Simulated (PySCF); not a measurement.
Structure with atom numbers: `[CH:1]#[C:2][CH2:3][CH2:4][NH2:5]`; H(Xn) means a hydrogen on atom n.

GIAO PBE0/pcSseg-1 shifts (PySCF, gas phase, non-relativistic, equivalent atoms averaged), each against references optimised in the same way as the molecule (TMS, NH3).

On the GFN2-xTB geometry: C2 85.8, C1 75.4, C4 49.2, C3 30.0, N5 44.2, H(C4) 3.00, H(C3) 2.18, H(C1) 1.37, H(N5) 0.54 ppm.

Task: What changes on the PBE0-D3(BJ)/def2-SVP geometry?

Result: 
```
atoms  δ (ppm)  change
   C2     86.8    +1.0
   C1     75.5    +0.1
   C4     43.8    -5.4
   C3     23.4    -6.6
   N5     33.9   -10.3
H(C4)     2.71   -0.29
H(C3)     2.34   +0.16
H(C1)     1.84   +0.47
H(N5)     0.57   +0.03
```

Bonds between heavy atoms that differ most (equivalent bonds averaged): C1–C2 1.196 → 1.212 Å, C3–C4 1.544 → 1.529 Å, C2–C3 1.447 → 1.458 Å, C4–N5 1.448 → 1.446 Å. Mean change of bonds to hydrogen: C–H +0.013 Å, N–H +0.004 Å. The two structures also differ in conformation, which adds to the changes.

Cost: two timed runs behind this (PBE0/pcSseg-1 NMR shielding; inputs of 12 atoms) took 8.9 s of wall time each, on one thread of Intel Xeon Platinum 8488C (where recorded). Some hosts were shared, so the times are rough.
